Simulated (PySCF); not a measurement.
## Static response to an electric field

C₅H₇P.
Geometry (GFN2-xTB, normal-mode sample at 300 K, Å), atoms numbered from 1 in this order:
```xyz
13
C5H7P angstrom
C     -3.3471    0.3284    0.2040
C     -1.9899    0.2119    0.2279
P     -1.1584   -0.8608   -0.9300
C      0.3843   -0.6589   -0.3825
C      1.7019   -0.8694   -0.2391
C      2.6198    0.1799   -0.8863
H     -3.9729   -0.2276   -0.4762
H     -3.9143    0.8509    1.0657
H     -1.4409    0.7617    0.9785
H      2.1072   -1.7232    0.3533
H      3.4503    0.4878   -0.1824
H      2.0680    1.0252   -1.2975
H      3.1254   -0.4244   -1.7614
```

Level: CAM-B3LYP/def2-SVPD (PySCF), static field, nuclei fixed, core orbitals frozen in the response. The polarisability tensor in these axes (au):

```
x   168.04  -9.73  -5.77
y    -9.73  68.79   4.83
z    -5.77   4.83  68.96
```

Diagonalise the tensor; give its mean and Δα, where Δα² is half the sum of the squared differences of the eigenvalues.

Principal values 63.95, 72.47 and 169.37 au; mean 101.93 au = 15.10 Å³ = 16.81 × 10⁻⁴⁰ C²·m²/J; Δα = 101.43 au (100 % of the mean).

What is the dipole moment, and where does it point?

(0.96, 0.27, 0.71) D, 1.22 D in size, pointing from the negative to the positive side. Measured along this direction, the outermost atoms are H7 at the negative end and H11 at the positive end.

Find the Langevin capture rate constant for O2+ (31.990 u) meeting this molecule (98.029 u), k = 2.342 × 10⁻⁹ cm³/s × √(α in Å³ / reduced mass in u).

The reduced mass is 24.12 u, so k = 1.85 × 10⁻⁹ cm³/s. The formula leaves out the permanent dipole, which adds to the capture rate.

Rayleigh depolarisation ratio (linearly polarised light, static tensor)?

ρ = 3Δα²/(45ᾱ² + 4Δα²) = 30863.8/(467540 + 41151.8) = 0.0607.

Estimate the molar refractivity from the static electronic polarisability.

Lorentz–Lorenz: R = (4π/3)N_A α = 2.5225 cm³/(mol·Å³) × 15.10 Å³ = 38.1 cm³/mol, in the limit of long wavelengths.

This is a thermally displaced structure (GFN2-xTB, normal-mode sample at 300 K), isolated molecule.

These values come from a run that also computed excited states. Rough CPU time on one thread of a shared machine: about 60 s.

Time and hardware: the TDDFT CAM-B3LYP/def2-SVPD run behind this (13 atoms in its input) took 59 s of wall time on one thread (processor not recorded).
